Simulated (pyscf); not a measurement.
Optimised with ωB97X-D3(BJ)/def2-SVP in PySCF. Correlated levels are frozen-core, on RHF or UHF. ΔMP2 is the change of the MP2 total energy from the triple- to the quadruple-zeta basis.

**Question.** H₃Si–SiH₃ + H• → SiH₄ + SiH₃•
Surface: doublet. Broken: Si–Si. Formed: H–Si. Give ΔE‡ and ΔE from CCSD(T)/def2-TZVPP + ΔMP2(QZVPP), relative to the separated reactants.

**Answer.** ΔE‡ = 0.24 eV, ΔE = -0.77 eV. Zero-point energy shifts the barrier by +0.03 eV. It is a substitution at Si, with an imaginary mode of 584i cm⁻¹. This is the saddle that the search found; another between the same sides may lie lower. The angle at the attacked Si is 180°. The CCSD(T) − MP2 part came from the unnamed code, without density fitting, on the same reference.
